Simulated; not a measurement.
# How the surface energy of the (110) face (lowest termination tried) of rock-salt LiI moves with the method

No measured value is used here.

| level (code) | value (J/m²) |
|---|---|
| PBE | ___ |
| PBEsol | 0.23 |
| r²SCAN | 0.21 |

Some entries are withheld; supply them.


- PBE, value (J/m²): 0.16

Computed faces are unreconstructed. The PBE and r²SCAN slabs share one lattice constant, 6.02 Å; the PBEsol slab has 5.90 Å. Atoms in the slabs are relaxed at each level. The program's density-functional and Hartree–Fock values are scalar-relativistic unless marked +SOC, with PAW data made under PBE.
